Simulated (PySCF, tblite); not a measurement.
# C₂H₆N₂O, a complex of two parts: infrared bands, NMR shifts, interaction energy, spin-spin couplings and core binding energies, part 4 of 4

tblite 0.8.0 and PySCF 2.14.0. Atoms count from 0, parts from 1. The steps go on from the part before.

## Step 10: Interaction energy: minimum 2 of the search, PBE0-D3(BJ)/def2-TZVP

Job settings and geometry (Å):

```
{"job": {"kind": "inter", "xc": "PBE0", "basis": "def2-TZVP", "disp": "d3bj"}, "charge": 0, "multiplicity": 1, "parts": [{"atoms": "0-4", "charge": 0, "multiplicity": 1}, {"atoms": "5-10", "charge": 0, "multiplicity": 1}]}
O      0.063920    -0.800531     0.211268
N     -0.348741     0.491217     0.615211
H     -0.282150    -0.992599    -0.678144
H     -1.353038     0.568946     0.458924
H      0.119391     1.174563     0.019361
C     -3.863212    -2.309916     0.228900
C     -3.046561    -1.549933    -0.668043
N     -2.382596    -0.939469    -1.371847
H     -4.001314    -3.315163    -0.167012
H     -4.832729    -1.826640     0.343990
H     -3.365879    -2.366343     1.197103
```

Level: PBE0-D3(BJ)/def2-TZVP interaction energy, counterpoise and uncorrected, gas phase.

The program printed:

```text
part 1, own basis, geometry of the cluster
coarse grid: 4008 points
cycle   1  E = -131.5701730894  dE =  1.053e-01  |g| = 5.463e-01  |ddm| = 1.458e+00
cycle   2  E = -131.5212414749  dE =  4.893e-02  |g| = 7.695e-01  |ddm| = 8.002e-01
cycle   3  E = -131.6257418511  dE = -1.045e-01  |g| = 7.638e-02  |ddm| = 4.557e-01
cycle   4  E = -131.6266100893  dE = -8.682e-04  |g| = 2.930e-02  |ddm| = 4.929e-02
cycle   5  E = -131.6267647449  dE = -1.547e-04  |g| = 7.665e-03  |ddm| = 1.903e-02
cycle   6  E = -131.6267762334  dE = -1.149e-05  |g| = 2.925e-04  |ddm| = 4.253e-03
cycle   7  E = -131.6267762564  dE = -2.298e-08  |g| = 5.143e-05  |ddm| = 3.216e-04
final grid: 38320 points
cycle   8  E = -131.6220382867  dE = -1.834e-05  |g| = 6.638e-03  |ddm| = 1.183e-02
cycle   9  E = -131.6220278221  dE =  1.046e-05  |g| = 1.009e-02  |ddm| = 7.667e-03
cycle  10  E = -131.6220461253  dE = -1.830e-05  |g| = 6.109e-04  |ddm| = 4.654e-03
cycle  11  E = -131.6220461825  dE = -5.713e-08  |g| = 2.187e-04  |ddm| = 4.222e-04
cycle  12  E = -131.6220461914  dE = -8.906e-09  |g| = 2.688e-05  |ddm| = 1.422e-04
cycle  13  E = -131.6220461915  dE = -1.799e-10  |g| = 5.471e-06  |ddm| = 3.226e-05
converged SCF energy = -131.6220461915

part 2, own basis, geometry of the cluster
coarse grid: 5096 points
cycle   1  E = -132.6053193830  dE =  2.810e-01  |g| = 4.117e-01  |ddm| = 1.839e+00
cycle   2  E = -132.4781756709  dE =  1.271e-01  |g| = 8.730e-01  |ddm| = 1.362e+00
cycle   3  E = -132.6463350639  dE = -1.682e-01  |g| = 8.518e-02  |ddm| = 9.378e-01
cycle   4  E = -132.6479400126  dE = -1.605e-03  |g| = 2.634e-02  |ddm| = 8.132e-02
cycle   5  E = -132.6481000137  dE = -1.600e-04  |g| = 3.368e-03  |ddm| = 1.835e-02
cycle   6  E = -132.6481024445  dE = -2.431e-06  |g| = 1.022e-03  |ddm| = 3.137e-03
final grid: 49528 points
cycle   7  E = -132.6410304188  dE = -2.196e-05  |g| = 4.938e-03  |ddm| = 4.580e-02
cycle   8  E = -132.6410306828  dE = -2.640e-07  |g| = 4.782e-03  |ddm| = 7.168e-03
cycle   9  E = -132.6410359730  dE = -5.290e-06  |g| = 3.314e-04  |ddm| = 3.029e-03
cycle  10  E = -132.6410359766  dE = -3.526e-09  |g| = 3.203e-04  |ddm| = 5.397e-04
cycle  11  E = -132.6410359970  dE = -2.042e-08  |g| = 7.037e-05  |ddm| = 2.427e-04
cycle  12  E = -132.6410359981  dE = -1.112e-09  |g| = 6.559e-06  |ddm| = 4.611e-05
cycle  13  E = -132.6410359981  dE = -9.805e-12  |g| = 5.693e-07  |ddm| = 5.866e-06
converged SCF energy = -132.6410359981

part 1, own basis, relaxed alone: E = -131.6219682292 (as before)

part 2, own basis, relaxed alone: E = -132.6411561225 (as before)

cluster
final grid: 87840 points
cycle   1  E = -264.2700282146  dE = -3.815e-03  |g| = 5.105e-02  |ddm| = 4.898e-01
cycle   2  E = -264.2678197171  dE =  2.208e-03  |g| = 1.154e-01  |ddm| = 1.019e-01
cycle   3  E = -264.2706213876  dE = -2.802e-03  |g| = 5.342e-03  |ddm| = 6.929e-02
cycle   4  E = -264.2706267160  dE = -5.328e-06  |g| = 1.824e-03  |ddm| = 5.643e-03
cycle   5  E = -264.2706271702  dE = -4.542e-07  |g| = 1.090e-03  |ddm| = 1.731e-03
cycle   6  E = -264.2706273739  dE = -2.037e-07  |g| = 1.796e-04  |ddm| = 8.401e-04
cycle   7  E = -264.2706273815  dE = -7.532e-09  |g| = 3.440e-05  |ddm| = 1.646e-04
cycle   8  E = -264.2706273817  dE = -2.545e-10  |g| = 1.012e-05  |ddm| = 3.019e-05
converged SCF energy = -264.2706273817

part 1 in the basis of the cluster
final grid: 87840 points
cycle   1  E = -131.6229733060  dE = -9.270e-04  |g| = 6.160e-03  |ddm| = 3.848e-01
cycle   2  E = -131.6229765441  dE = -3.238e-06  |g| = 7.651e-03  |ddm| = 2.453e-02
cycle   3  E = -131.6229865413  dE = -9.997e-06  |g| = 1.079e-03  |ddm| = 5.407e-03
cycle   4  E = -131.6229866961  dE = -1.548e-07  |g| = 6.285e-04  |ddm| = 1.693e-03
cycle   5  E = -131.6229867736  dE = -7.756e-08  |g| = 1.001e-04  |ddm| = 4.325e-04
cycle   6  E = -131.6229867756  dE = -2.004e-09  |g| = 7.926e-06  |ddm| = 8.030e-05
cycle   7  E = -131.6229867757  dE = -2.100e-11  |g| = 1.514e-06  |ddm| = 1.536e-05
converged SCF energy = -131.6229867757

part 2 in the basis of the cluster
final grid: 87840 points
cycle   1  E = -132.6411143057  dE = -7.902e-05  |g| = 9.020e-04  |ddm| = 1.421e-01
cycle   2  E = -132.6411148780  dE = -5.724e-07  |g| = 5.128e-04  |ddm| = 8.282e-03
cycle   3  E = -132.6411148661  dE =  1.193e-08  |g| = 5.929e-04  |ddm| = 7.693e-04
cycle   4  E = -132.6411149368  dE = -7.075e-08  |g| = 1.321e-04  |ddm| = 4.825e-04
cycle   5  E = -132.6411149409  dE = -4.023e-09  |g| = 6.309e-06  |ddm| = 9.950e-05
cycle   6  E = -132.6411149409  dE = -9.919e-12  |g| = 2.002e-06  |ddm| = 8.662e-06
converged SCF energy = -132.6411149409

Interaction energy (kcal/mol)
  counterpoise       -5.204
  uncorrected        -5.845
  dispersion part    -1.109
  deformation         0.025
  binding            -5.180

Decomposition of the uncorrected value (kcal/mol)
  electrostatic      -7.057
  Pauli               5.091
  orbital            -2.770
  dispersion         -1.109

Charge of each part in the cluster: -0.012 0.012
```

Wall time 73 s (1 thread of Intel Xeon at 2.50GHz, shared host); peak memory 0.62 GiB.

In short: -5.20 kcal/mol with counterpoise, basis-set superposition error 0.64.

## Step 11: NMR shieldings: minimum 2 of the search, PBE0/pcSseg-1

The job, as its differences from that of step 10:

```diff
@@ -1,2 +1,2 @@
-{"job": {"kind": "inter", "xc": "PBE0", "basis": "def2-TZVP", "disp": "d3bj"}, "charge": 0, "multiplicity": 1, "parts": [{"atoms": "0-4", "charge": 0, "multiplicity": 1}, {"atoms": "5-10", "charge": 0, "multiplicity": 1}]}
+{"job": {"kind": "nmr", "xc": "PBE0", "basis": "pcSseg-1", "pop": false}, "charge": 0, "multiplicity": 1, "parts": [{"atoms": "0-4", "charge": 0, "multiplicity": 1}, {"atoms": "5-10", "charge": 0, "multiplicity": 1}]}
 O      0.063920    -0.800531     0.211268
```

Method: GIAO PBE0/pcSseg-1 NMR shielding, non-relativistic, gas phase.

The program printed:

```text
coarse grid: 9104 points
cycle   1  E = -264.0155552739  dE =  4.004e-01  |g| = 6.420e-01  |ddm| = 2.781e+00
cycle   2  E = -263.8844635632  dE =  1.311e-01  |g| = 1.040e+00  |ddm| = 1.156e+00
cycle   3  E = -264.0913448718  dE = -2.069e-01  |g| = 2.114e-01  |ddm| = 7.434e-01
cycle   4  E = -264.0996198033  dE = -8.275e-03  |g| = 7.855e-02  |ddm| = 1.612e-01
cycle   5  E = -264.1007913965  dE = -1.172e-03  |g| = 1.630e-02  |ddm| = 5.135e-02
cycle   6  E = -264.1008377694  dE = -4.637e-05  |g| = 5.115e-03  |ddm| = 1.166e-02
cycle   7  E = -264.1008427326  dE = -4.963e-06  |g| = 9.189e-04  |ddm| = 3.491e-03
final grid: 87840 points
cycle   8  E = -264.1354446248  dE = -1.866e-05  |g| = 8.840e-03  |ddm| = 1.915e-02
cycle   9  E = -264.1354308769  dE =  1.375e-05  |g| = 1.249e-02  |ddm| = 1.144e-02
cycle  10  E = -264.1354597814  dE = -2.890e-05  |g| = 1.142e-03  |ddm| = 6.743e-03
cycle  11  E = -264.1354600419  dE = -2.605e-07  |g| = 1.237e-04  |ddm| = 7.627e-04
cycle  12  E = -264.1354600438  dE = -1.864e-09  |g| = 7.620e-05  |ddm| = 1.395e-04
cycle  13  E = -264.1354600447  dE = -9.754e-10  |g| = 3.651e-05  |ddm| = 7.032e-05
cycle  14  E = -264.1354600450  dE = -2.630e-10  |g| = 9.740e-06  |ddm| = 2.422e-05
converged SCF energy = -264.1354600450

GIAO shielding tensors (ppm)
atom      isotropic    diamagn.    paramagn.     s11        s22        s33       span
  0 O      245.211     390.049    -144.838    215.774    234.027    285.833     70.058
  1 N      139.583     311.800    -172.218     58.657    108.286    251.804    193.147
  2 H       28.000      35.683      -7.683     20.080     26.072     37.847     17.767
  3 H       26.691      34.729      -8.039     20.970     26.992     32.110     11.140
  4 H       27.243      32.186      -4.944     22.094     24.913     34.721     12.627
  5 C      186.510     251.120     -64.610    178.986    179.997    200.547     21.560
  6 C       63.627     267.116    -203.489    -53.496    -50.695    295.071    348.567
  7 N      -21.778     341.308    -363.085   -191.175   -184.017    309.859    501.035
  8 H       29.707      24.810       4.897     25.017     27.404     36.698     11.681
  9 H       29.740      25.071       4.668     25.077     27.458     36.684     11.607
 10 H       29.488      31.876      -2.387     24.350     28.269     35.846     11.496

== part 1 alone, relaxed ==
coarse grid: 4008 points
cycle   1  E = -131.4776692136  dE =  1.148e-01  |g| = 5.349e-01  |ddm| = 1.774e+00
cycle   2  E = -131.4478850431  dE =  2.978e-02  |g| = 6.879e-01  |ddm| = 7.052e-01
cycle   3  E = -131.5299548191  dE = -8.207e-02  |g| = 7.402e-02  |ddm| = 3.959e-01
cycle   4  E = -131.5307780520  dE = -8.232e-04  |g| = 2.614e-02  |ddm| = 4.547e-02
cycle   5  E = -131.5309058188  dE = -1.278e-04  |g| = 5.504e-03  |ddm| = 1.745e-02
cycle   6  E = -131.5309117449  dE = -5.926e-06  |g| = 1.821e-04  |ddm| = 3.386e-03
final grid: 38320 points
cycle   7  E = -131.5492242844  dE = -6.743e-06  |g| = 7.214e-03  |ddm| = 9.286e-03
cycle   8  E = -131.5492126679  dE =  1.162e-05  |g| = 1.082e-02  |ddm| = 8.735e-03
cycle   9  E = -131.5492337283  dE = -2.106e-05  |g| = 4.839e-04  |ddm| = 5.225e-03
cycle  10  E = -131.5492337689  dE = -4.055e-08  |g| = 1.186e-04  |ddm| = 3.388e-04
cycle  11  E = -131.5492337715  dE = -2.612e-09  |g| = 1.463e-05  |ddm| = 8.262e-05
cycle  12  E = -131.5492337715  dE = -5.346e-11  |g| = 2.934e-06  |ddm| = 1.855e-05
converged SCF energy = -131.5492337715

GIAO shielding tensors (ppm)
atom      isotropic    diamagn.    paramagn.     s11        s22        s33       span
  0 O      251.273     383.629    -132.356    214.220    226.723    312.875     98.655
  1 N      135.689     308.082    -172.393     44.862    106.684    255.522    210.660
  2 H       29.077      30.886      -1.809     20.344     27.417     39.469     19.125
  3 H       26.889      29.684      -2.796     22.067     24.818     33.781     11.714
  4 H       26.887      29.685      -2.797     22.063     24.817     33.782     11.720

== part 2 alone, relaxed ==
coarse grid: 5096 points
cycle   1  E = -132.5190158711  dE =  2.818e-01  |g| = 4.011e-01  |ddm| = 2.136e+00
cycle   2  E = -132.3928662104  dE =  1.261e-01  |g| = 8.653e-01  |ddm| = 1.013e+00
cycle   3  E = -132.5592040186  dE = -1.663e-01  |g| = 7.308e-02  |ddm| = 6.487e-01
cycle   4  E = -132.5604292229  dE = -1.225e-03  |g| = 2.292e-02  |ddm| = 6.605e-02
cycle   5  E = -132.5605506506  dE = -1.214e-04  |g| = 3.750e-03  |ddm| = 1.823e-02
cycle   6  E = -132.5605539029  dE = -3.252e-06  |g| = 7.323e-04  |ddm| = 3.120e-03
final grid: 49528 points
cycle   7  E = -132.5768134204  dE = -1.147e-05  |g| = 4.634e-03  |ddm| = 1.365e-02
cycle   8  E = -132.5768138290  dE = -4.086e-07  |g| = 4.504e-03  |ddm| = 6.384e-03
cycle   9  E = -132.5768186895  dE = -4.861e-06  |g| = 4.369e-04  |ddm| = 2.908e-03
cycle  10  E = -132.5768187241  dE = -3.455e-08  |g| = 2.070e-04  |ddm| = 4.185e-04
cycle  11  E = -132.5768187325  dE = -8.460e-09  |g| = 4.488e-05  |ddm| = 1.364e-04
cycle  12  E = -132.5768187330  dE = -4.715e-10  |g| = 4.005e-06  |ddm| = 2.991e-05
converged SCF energy = -132.5768187330

GIAO shielding tensors (ppm)
atom      isotropic    diamagn.    paramagn.     s11        s22        s33       span
  0 C      186.240     249.544     -63.304    179.793    179.895    199.032     19.239
  1 C       66.769     260.824    -194.055    -45.953    -45.941    292.200    338.152
  2 N      -31.968     339.800    -371.768   -203.627   -203.445    311.168    514.796
  3 H       29.793      28.296       1.497     25.204     27.733     36.441     11.238
  4 H       29.793      28.295       1.498     25.202     27.735     36.442     11.240
  5 H       29.789      28.304       1.486     25.192     27.745     36.431     11.239
```

Wall time 22 s (1 thread of Intel Xeon at 2.50GHz, shared host); peak memory 0.64 GiB.

In short: δ C6 123.3, C5 0.4, O0 90.9, N7 289.5, H3 5.03, H4 4.47 ppm.

## Step 12: Side by side

Energies in kcal/mol, with wall time:

```
                                           run  counterpoise  BSSE  electrostatic  Pauli  orbital  dispersion     time
                         PBE0-D3(BJ)/def2-TZVP         -6.10  0.51          -9.59   8.05    -4.28       -0.79     70 s
                             r2SCAN-D4/pcseg-2         -6.15  0.20          -9.82   8.25    -4.48       -0.31  2.1 min
minimum 2 of the search, PBE0-D3(BJ)/def2-TZVP         -5.20  0.64          -7.06   5.09    -2.77       -1.11     73 s
```

## Step 13: What came out

The summary covers parts 1 to 4.

| quantity | value |
| --- | --- |
| binding energy (GFN2-xTB) | -5.75 kcal/mol |
| strongest single infrared mode (GFN2-xTB) | 2424 cm⁻¹ |
| $^{13}$C shifts against TMS (PBE0/pcSseg-1) | 123.1, 0.3 ppm |
| $^{1}$H shifts against TMS (PBE0/pcSseg-1) | 4.63, 4.09, 4.07, 2.09, 2.09, 2.06 ppm |
| $^{17}$O shifts against H2O (PBE0/pcSseg-1) | 83.1 ppm |
| $^{15}$N shifts against NH3 (PBE0/pcSseg-1) | 281.4, 120.9 ppm |
| largest proton shift on binding | H2, +1.99 ppm |
| interaction energy, counterpoise (PBE0-D3(BJ)/def2-TZVP) | -6.10 kcal/mol |
| superposition error | 0.51 kcal/mol |
| binding energy (with deformation) | -6.23 kcal/mol |
| ΔG of binding, 298 K, 1 atm (xTB thermal terms) | +2.9 kcal/mol |
| largest coupling of the table (B3LYP/pcJ-1) | $^{1}J$(C,H) C5–H8, 141.1 Hz |
| O1s binding energies, SCAN/pcX-2 | O0 538.18 eV |
| N1s binding energies, SCAN/pcX-2 (standing for 1 of 2 atoms) | N1 405.86 eV |
| range of the interaction energy over the runs of this table | -6.15 to -5.20 kcal/mol |
| runs | 10, of which 1 failed and 0 ended on unsound input |

In words: In the structure that the search hands on, at its xTB geometry, the leading contact, judged by the atoms' radii, is H2···N7 (hydrogen bond, 1.97 Å). At GFN2-xTB the lowest mode is imaginary (17i cm⁻¹), so the geometry is not a minimum there. At PBE0/pcSseg-1: The widest tensor belongs to N7: span 495 ppm, with a paramagnetic part of -357 ppm. On binding (GIAO PBE0/pcSseg-1 NMR shielding, non-relativistic, gas phase), H2 moves most among the protons, 1.99 ppm downfield. The attractive terms split as electrostatic 65 %, orbital 29 %, dispersion 5 %, against 8.05 kcal/mol of Pauli repulsion. With harmonic xTB thermal terms the free energy of binding in the gas phase is about +2.9 kcal/mol; soft modes make that rough, and the xTB geometry has an imaginary mode. The geometry is that of tight binding, not a minimum at this level, so the binding values are rough. A part with a negative deformation was relaxed at another level. The interaction energy runs from -6.15 (r2SCAN-D4/pcseg-2) to -5.20 kcal/mol (minimum 2 of the search, PBE0-D3(BJ)/def2-TZVP).
